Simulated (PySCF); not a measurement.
Gas-phase reaction: CH₃NH₂ + 4 NH₂ = 4 NH₃ + HCN, at 2500 K and a standard pressure of 1 bar. Level: ωB97M-V/def2-TZVP†.

Method: PySCF energies plus ideal-gas RRHO corrections (1 bar). † marks an energy on the PBE0/def2-TZVP geometry and frequencies. Open shells (unrestricted): NH₂ (multiplicity 2); the rest are closed-shell singlets. The harmonic model lacks anharmonicity and excited electronic states, which grow with temperature; levels with a mode under 35 cm⁻¹ are left out. Internal rotation in CH₃NH₂ is treated as a harmonic vibration of one conformer, which makes the entropy rough.

```csv
species,E (Ha),H(2500 K) − E (kJ/mol),S°(2500 K) (J/mol/K)
CH₃NH₂,-95.83705,432.8,448.3
NH₂,-55.87160,159.5,282.8
NH₃,-56.54817,232.4,304.3
HCN,-93.43236,165.8,302.0
```
E: electronic energy; H − E holds the zero-point and thermal terms. 1 Ha = 2625.5 kJ/mol.

**Question.** Work out ΔH°, ΔS°, ΔG° and log10 K from these numbers.

**Answer.** 1. ΔE = 4×(-56.54817) + 1×(-93.43236) − 1×(-95.83705) − 4×(-55.87160) = -0.30159 Ha = -791.8 kJ.
2. Δ(H − E) = 4×(232.4) + 1×(165.8) − 1×(432.8) − 4×(159.5) = 24.6 kJ, so ΔH° = -767.2 kJ.
3. ΔS° = 4×(304.3) + 1×(302.0) − 1×(448.3) − 4×(282.8) = -60.3 J/K; the number of gas molecules stays the same.
4. ΔG° = ΔH° − TΔS° = -767.2 − 2500×(-60.3)/1000 = -616.5 kJ.
5. log10 K = −ΔG°/(RT ln 10) = 12.88, with RT ln 10 = 47.86 kJ/mol; at standard pressures the products are favoured.
6. A shift of 10 kJ in ΔE would move log10 K by 0.21 here.
For scale, ΔH°(298 K) is -758 kJ at this level, -733 kJ at ωB97X-V/def2-TZVP†, and runs from -979 to -415 kJ over the 20 levels computed.
